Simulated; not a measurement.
**Volume per atom (Å³) in related cells**

A. TlI (Cmcm)
B. TlI (CsCl type, Pm-3m)

Computed with an electronic-structure code (plane waves, PAW), the program's default PAW set. Each column's cells are at rest at that level. Cells are local rest points, mostly with their start's symmetry.

```tsv
cell	PBE+D3(BJ)	r2SCAN+D4 (own geometry)
A	38.67	39.41
B	36.92	38.26
```

With PBE+D3(BJ) the value of A exceeds that of B by 1.75 Å³. With r2SCAN+D4 (own geometry) the value of A exceeds that of B by 1.15 Å³.

The program is an electronic-structure code.
